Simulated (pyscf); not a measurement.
## Four-centre exchange: `[CH2]=[C]=[O]` + `[OH2]` → `[CH2]=[C]=[O]` + `[OH2]`

Gas phase, singlet surface, charge 0. Bonds broken: C1–H4, O6–H7. Bonds formed: C1–H7, H4–O6. Optimised with ωB97X-D3(BJ)/def2-SVP in PySCF. Correlated levels are frozen-core, on RHF or UHF. ΔMP2 is the change of the MP2 total energy from the triple- to the quadruple-zeta basis.

Transition state (Å):

```xyz
8

C     -0.1958    -0.3283    -0.4158
C      0.6739     0.6529    -0.4691
O      1.4262     1.5442    -0.4084
H     -0.4117    -1.0008     0.9961
H     -0.3891    -0.9127    -1.3207
O     -1.3234    -0.8033     1.6504
H     -1.3261    -0.2072     0.6794
H     -1.0292    -0.1886     2.3436
```

One imaginary mode, 2055i cm⁻¹; descent along it reached the two sides named.

```csv
bond,change,reactant side (Å),saddle,product side
C1–H4,breaks,1.096,1.579,3.5
O6–H7,breaks,0.965,1.139,2.208
C1–H7,forms,3.5,1.578,1.096
H4–O6,forms,2.210,1.139,0.965
```

Electronic energies relative to the separated reactants (kcal/mol):

```csv
level,barrier,reaction energy,reverse barrier
ωB97X-D3(BJ)/def2-TZVP,55.6,0.0,55.6
PBE/def2-TZVP,42.9,0.0,42.9
r²SCAN/def2-TZVP,46.8,0.0,46.8
B3LYP-D3(BJ)/def2-TZVP,51.8,0.0,51.8
PBE0-D3(BJ)/def2-TZVP,48.9,0.0,48.9
M06-2X/def2-TZVP,53.1,0.0,53.1
ωB97M-D3(BJ)/def2-TZVP,53.8,0.0,53.8
HF/def2-TZVP,77.4,0.0,77.4
MP2/def2-QZVPP,53.1,0.0,53.1
CCSD/def2-TZVPP,61.1,0.0,61.1
CCSD(T)/def2-TZVPP,56.5,0.0,56.5
CCSD(T)/def2-TZVPP + ΔMP2(QZVPP),57.0,0.0,57.0
```

With CCSD(T)/def2-TZVPP + ΔMP2(QZVPP) energies and thermal terms (ideal gas, 1 atm, RRHO with modes under 100 cm⁻¹ raised to 100, one conformer, R ln 2 for chiral ones without a mode under 150 cm⁻¹), in kcal/mol:

```
T (K)   ΔH‡   ΔG‡   ΔH   ΔG
-----  ----  ----  ---  ---
298    54.4  63.9  0.0  0.0
600    54.4  73.6  0.0  0.0
900    55.1  83.0  0.0  0.0
1200   56.0  92.2  0.0  0.0
```

The same reactants have a lower exit, to H₂C=C(OH)–OH (barrier +35.3 kcal/mol at ωB97M-D3(BJ)/def2-TZVP, against +53.8 kcal/mol here). This is the saddle that the search found; another between the same sides may lie lower. The CCSD(T) − MP2 part came from the unnamed code, without density fitting, on the same reference.
